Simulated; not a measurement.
Input file for the program: R-RI-MP2/aug-cc-pVQZ on CH4O (SMILES CO). Files ending in .json are basis or fitting sets from the Basis Set Exchange.

Input:
```yaml
crystal:
  periodic: [false, false, false]
  atoms:
    - {symbol: C, position_ang: [0.29167233, 0.51970435, 3.35305969]}
    - {symbol: O, position_ang: [-0.39574492, -0.29124629, 2.37567405]}
    - {symbol: H, position_ang: [-0.06456996, 0.25449840, 4.34706501]}
    - {symbol: H, position_ang: [0.03337453, 1.54757219, 3.11893309]}
    - {symbol: H, position_ang: [1.36879819, 0.37989921, 3.26513879]}
    - {symbol: H, position_ang: [-0.25452167, -1.22847190, 2.55831469]}
basis:
  gaussian:
    orbitals: aug-cc-pVQZ
    fitting: {mean_field: def2-universal-JKFIT, correlation: aug-cc-pVQZ-RIFIT.json}
magnetization: {spin_polarized: false}
correlation: {method: mp2, electrons: outside_noble_gas}
scf: {lower_state_search: off}
```

The log:

```
WARN dft: RAYON_NUM_THREADS=1 ignored (pool sized by the plan → 1); use --threads N
Functional definition: HF
these checks for a lower state are left out or cut short: stability, starts, cluster_reference, orbital_swaps, neighbouring_geometries, increment
integrals: 0.32 GiB planned
224 factors; integrals over basis functions are off by at most 3.9e0 eV
mean field: 0.52 GiB planned
mean field evaluation 1: about -3130.0029 eV, gradient 3.2e1 eV
mean field evaluation 2: about -3131.4147 eV, gradient 1.9e1 eV
mean field evaluation 4: about -3131.9790 eV, gradient 6.8e-1 eV
mean field -3131.98044394 eV, -115.0981583822 hartree, gradient 1.6e-6 eV, S^2 0.000000; 0 other end points of the search recorded, 0 dependent functions left out
2 core orbitals not correlated
656 factors; their error is unknown
reference -3131.98044394 eV, -115.0981583822 hartree; 7, 7 occupied and 335, 335 virtual orbitals, 656 factors
second order -12.62199166 eV of doubles, -0.00000000 eV of singles
Total energy: -3144.60243560 eV, -115.5620080203 hartree
Checks for a lower state left out: stability, starts, cluster_reference, orbital_swaps, neighbouring_geometries, increment
```

The run converged.

Cost: around 1.2 core-seconds (rough).
